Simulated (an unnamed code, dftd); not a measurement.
System: C2H6N, charge 0, doublet. C2H6N (SMILES C[CH]N, doublet).
B3LYP-D3(BJ)/def2-TZVP minimum from the unnamed code:
```xyz
9

C      1.2289    -0.2653    -0.0845
C     -0.0679     0.1514     0.5104
N     -1.1869     0.1736    -0.3274
H      1.5845     0.4305    -0.8614
H      2.0033    -0.3268     0.6805
H      1.1541    -1.2515    -0.5578
H     -0.0803     0.8891     1.3029
H     -2.0677     0.3344     0.1386
H     -1.2520    -0.6074    -0.9664
```
Charge 0, spin multiplicity 2.

Quantity: enthalpy of formation at 298 K (by atomisation, with harmonic B3LYP-D3(BJ) thermal terms and the atoms' measured values of the G2/97 table; no spin-orbit terms), in kcal/mol. Radicals and triplets start from unrestricted determinants; spin-orbit coupling is neglected. Cores are frozen in correlated methods. Rows without X2C or -DK are non-relativistic. CBS(X,Y): correlation extrapolated as X^-3, Hartree-Fock from the larger set. A bracket is a step between two methods taken in the basis named. Functionals run without relativity, which enters their misses. '+ core + X2C': CCSD(T) terms for core correlation (cc-pwCVTZ) and scalar relativity (cc-pVTZ-DK). Where a partner has so few electrons that a lower coupled-cluster level is exact, that level stands in.

```json
[
 {"level": "HF/aug-cc-pVDZ", "program": "unnamed code", "enthalpy of formation at 298 K (kcal/mol)": "250.2", "difference against the last row": "223.0"},
 {"level": "HF/aug-cc-pVTZ", "program": "unnamed code", "enthalpy of formation at 298 K (kcal/mol)": "241.2", "difference against the last row": "214.0"},
 {"level": "CAM-B3LYP-D4/def2-TZVPD", "program": "unnamed code + dftd4", "enthalpy of formation at 298 K (kcal/mol)": "19.7", "difference against the last row": "-7.5"},
 {"level": "MP2/cc-pVQZ", "program": "unnamed code", "enthalpy of formation at 298 K (kcal/mol)": "33.0", "difference against the last row": "5.8"},
 {"level": "CCSD/aug-cc-pVDZ", "program": "unnamed code", "enthalpy of formation at 298 K (kcal/mol)": "89.4", "difference against the last row": "62.2"},
 {"level": "CCSD/cc-pVDZ", "program": "unnamed code", "enthalpy of formation at 298 K (kcal/mol)": "98.4", "difference against the last row": "71.2"},
 {"level": "CCSD/aug-cc-pVTZ", "program": "unnamed code", "enthalpy of formation at 298 K (kcal/mol)": "54.9", "difference against the last row": "27.7"},
 {"level": "CCSDT(Q)/cc-pVDZ", "program": "unnamed code", "enthalpy of formation at 298 K (kcal/mol)": "91.5", "difference against the last row": "64.3"},
 {"level": "CCSD(T)/CBS(cc-pVTZ,cc-pVQZ) + [CCSDT(Q) - CCSD(T)]/cc-pVDZ + core + X2C", "program": "unnamed code", "enthalpy of formation at 298 K (kcal/mol)": "27.2", "difference against the last row": "0.0"}
]
```
